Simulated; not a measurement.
Compare A (`FC1NCO1`) with its isomer B (`O/C=N/CF`).

Calculated with an electronic-structure code (gas phase, PBE0-D4/def2-TZVP geometries, no zero-point term in ΔE). CBS: MP2 limit from def2 TZ/QZ plus the TZ coupled-cluster correction, frozen cores. DFT in def2-TZVPP. One conformer a species, not always the lowest.

Question: Which isomer does CCSD(T)/CBS put lower? Give the gap. (Best estimate.)

Answer: the program gave: B, by 18.2 kcal/mol.

Question: Give E(B) − E(A) in kcal/mol with CCSD/def2-TZVPP, BLYP-D4, CCSD(T)/def2-SVP, ωB97M-V, PBE-D4, B2PLYP, PBE0-D4. (An estimate is asked.)

Answer: The calculation gave: CCSD/def2-TZVPP -17.4, BLYP-D4 -23.7, CCSD(T)/def2-SVP -19.0, ωB97M-V -17.2, PBE-D4 -18.9, B2PLYP -20.7, PBE0-D4 -16.5. None reverses the order clearly.

Question: Does the order hold for the free energy at 298.15 K (harmonic terms from PBE0-D4)? (Best estimate.)

Answer: the program gave: Yes: G(B) − G(A) = -19.6 kcal/mol, for one conformer each.

Largest T1 diagnostic: 0.013.

In def2-TZVPP, CCSD(T) changes the Hartree–Fock value by +1.5 kcal/mol (the triples alone add −0.5 kcal/mol) and MP2 changes it by +1.2 kcal/mol. From PBE to PBE0 (25 % exact exchange), in def2-TZVPP and without D4, E(B) − E(A) moves by +2.4 kcal/mol.

Wall times of runs on species here (9 atoms): BLYP-D4/def2-TZVPP single point (2 runs), 2.3 to 2.7 s each; CCSD(T)/def2-SVP single point (2 runs), 5.5 to 7 s each; wB97M-V/def2-TZVPP single point (2 runs), 12 to 15 s each; CCSD(T)/def2-TZVPP single point (2 runs), 2.3 to 2.9 min each. They ran on 2 threads of Arm Neoverse V1. The hosts were shared with other jobs. The program was a development build.
